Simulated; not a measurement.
We consider rock-salt RbI, described by PBEsol+SOC (PAW).

Run with plane-wave cutoff 520 eV, 8×8×8 k mesh, Fermi–Dirac smearing 0.01 eV, PAW data made under PBE.

On both sides of the equilibrium volume: at 47.562 Å³/atom the pressure is 0.23 GPa and the direct gap at Γ 3.510 eV; at 49.503 Å³/atom they are -0.21 GPa and 3.434 eV. The fitted bulk modulus is 11.0 GPa.

Q: Work out the volume deformation potential of this gap and its pressure coefficient, in two ways.

A: a_V = dE_g/d ln V = (3.434 − 3.510)/ln(49.503/47.562) = -1.90 eV. Since dP = −B d ln V, dE_g/dP = −a_V/B = 173 meV/GPa. Straight from the pressures: (3.510 − 3.434)/(0.23 − (-0.21)) = 173 meV/GPa. At this level and over this range the gap at Γ widens under pressure.

The program is a code for electronic structure.
